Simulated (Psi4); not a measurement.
# wB97M-V/pcseg-3 (density fitting, sweep point 4) run of BH2Cl (SMILES BCl)

Aim: the energy change on altering one bond length of BH2Cl at wB97M-V/pcseg-3 (density fitting, sweep point 4), from 2 runs. 

The calculation is run with Psi4 1.11.

### 1 The molecule

BH2Cl: 4 atoms, total charge 0, spin state singlet. SMILES: `BCl`. The coordinates come from a PBE0-D4/def2-TZVP relaxation.

Bond lengths: B1–Cl2 1.733 Å, B1–H3 1.190 Å, B1–H4 1.190 Å. Angles: Cl2–B1–H3 118.1°, Cl2–B1–H4 118.1°, H3–B1–H4 123.7°.

### 2 The energy at wB97M-V/pcseg-3 (density fitting, sweep point 4)

job.inp reads:

```
memory 1600 MB

molecule molecule1 {
  0 1
  B     -0.116700     0.021700    -0.075300
  Cl     1.365000    -0.395300     0.721200
  H     -1.106200    -0.559500     0.240400
  H     -0.086600     0.872800    -0.906600
  units angstrom
  symmetry c1
}

set {
  basis pcseg-3
  puream true
  scf_type df
  dft_radial_points 99
  dft_spherical_points 590
}

energy_value = energy('wb97m-v')
```

The run is started by

```sh
$ psi4 -n 1 job.inp job.out
```

job.out, cut to the lines that bear on the results:

```text
[...]
  Running in c1 symmetry.
[...]
  Nuclear repulsion =   37.783015982108225
[...]
  Multiplicity = 1
[...]
  Nalpha       = 12
  Nbeta        = 12
[...]
    Number of basis functions: 190
[...]
   @DF-RKS iter   1:  -486.23220796061185   -4.79092e-01   1.18643e-03 ADIIS/DIIS
[...]
   @DF-RKS iter   7:  -486.25601334804270   -5.02058e-07   6.78503e-07 DIIS
[...]
    Orbital Energies [Eh]
    ---------------------
    Doubly Occupied:
       1A   -101.852389     2A     -9.651348     3A     -7.351748
       4A     -7.349368     5A     -7.346605     6A     -6.962247
       7A     -0.972062     8A     -0.633135     9A     -0.512880
      10A     -0.499404    11A     -0.459408    12A     -0.402511
[...]
  @DF-RKS Final Energy:  -486.25601334804270
   => Energetics <=
    Nuclear Repulsion Energy =             37.7830159821082248
    One-Electron Energy =                -744.4600033863258659
    Two-Electron Energy =                 245.3737461009731078
    DFT Exchange-Correlation Energy =     -25.0527241314905353
    Empirical Dispersion Energy =           0.0000000000000000
    VV10 Nonlocal Energy =                  0.0999520866924959
    Total Energy =                       -486.2560133480426430
[...]
 Multipole Moments:
 ------------------------------------------------------------------------------------
     Multipole            Electronic (a.u.)      Nuclear  (a.u.)        Total (a.u.)
 ------------------------------------------------------------------------------------
 L = 1.  Multiply by 2.5417464519 to convert [e a0] to [Debye]
 Dipole X            :          2.0666028           -2.2620037           -0.1954009
 Dipole Y            :         -0.5814709            0.6365030            0.0550321
 Dipole Z            :          1.1107496           -1.2158337           -0.1050841
 Magnitude           :                                                    0.2285885
[...]
```

It took 57 s on 1 thread of AMD EPYC 7R43 (Zen 3), shared host; peak memory 1.3 GiB.

### 3 The distorted shape, same level

bclh2.inp reads:

```
memory 1600 MB

molecule mol {
  B      0.378053     0.312302    -0.233151
  Cl     1.859753    -0.104698     0.563349
  H     -1.106200    -0.559500     0.240400
  H      0.408153     1.163402    -1.064451
  symmetry c1
}

set {
  puream               true
  scf_type             df
  dft_radial_points    99
  dft_spherical_points 590
}

energy('wb97m-v/pcseg-3')
```

The run is started by

```sh
$ psi4 -n 1 bclh2.inp bclh2.out
```

bclh2.out, cut to the lines that bear on the results:

```text
[...]
  Running in c1 symmetry.
[...]
  Nuclear repulsion =   36.405504708380413
[...]
  Multiplicity = 1
[...]
  Nalpha       = 12
  Nbeta        = 12
[...]
    Number of basis functions: 190
[...]
   @DF-RKS iter   1:  -486.17011193326994   -5.27949e-01   1.03518e-03 ADIIS/DIIS
[...]
   @DF-RKS iter   7:  -486.18568298836459   -3.08241e-07   5.42577e-07 DIIS
[...]
    Orbital Energies [Eh]
    ---------------------
    Doubly Occupied:
       1A   -101.868724     2A     -9.667158     3A     -7.367708
       4A     -7.365018     5A     -7.362508     6A     -7.014206
       7A     -0.986132     8A     -0.629171     9A     -0.520141
      10A     -0.472083    11A     -0.471037    12A     -0.375828
[...]
  @DF-RKS Final Energy:  -486.18568298836459
   => Energetics <=
    Nuclear Repulsion Energy =             36.4055047083804126
    One-Electron Energy =                -741.4069250358329555
    Two-Electron Energy =                 243.6723661706978135
    DFT Exchange-Correlation Energy =     -24.9564902116643559
    Empirical Dispersion Energy =           0.0000000000000000
    VV10 Nonlocal Energy =                  0.0998613800544901
    Total Energy =                       -486.1856829883645901
[...]
 Multipole Moments:
 ------------------------------------------------------------------------------------
     Multipole            Electronic (a.u.)      Nuclear  (a.u.)        Total (a.u.)
 ------------------------------------------------------------------------------------
 L = 1.  Multiply by 2.5417464519 to convert [e a0] to [Debye]
 Dipole X            :          2.9218119           -2.7257587            0.1960532
 Dipole Y            :         -0.1595995            0.3641082            0.2045087
 Dipole Z            :          0.9172197           -1.0678726           -0.1506529
 Magnitude           :                                                    0.3208691
[...]
```

Wall time 53 s (1 thread of AMD EPYC 7R43 (Zen 3), shared host); peak memory 1.2 GiB.

### 4 Outcome

At wB97M-V/pcseg-3 (density fitting, sweep point 4):

```
                                                         quantity          value
                                        first shape: total energy  -486.25601 Eh
                                       first shape: dipole moment         0.58 D
                                         first shape: HOMO energy      -10.95 eV
                                         first shape: LUMO energy        0.07 eV
                                       first shape: HOMO–LUMO gap       11.02 eV
                                    distorted shape: total energy  -486.18568 Eh
                                   distorted shape: dipole moment         0.82 D
                                     distorted shape: HOMO energy      -10.23 eV
                                     distorted shape: LUMO energy       -0.16 eV
                                   distorted shape: HOMO–LUMO gap       10.07 eV
energy change with the B1–H3 bond stretched from 1.190 to 1.785 Å       1.914 eV
```

In words: With the B1–H3 bond stretched from 1.190 to 1.785 Å the energy rises by 1.91 eV (185 kJ/mol). The first shape isn't relaxed at this level, so the change isn't measured from a minimum.
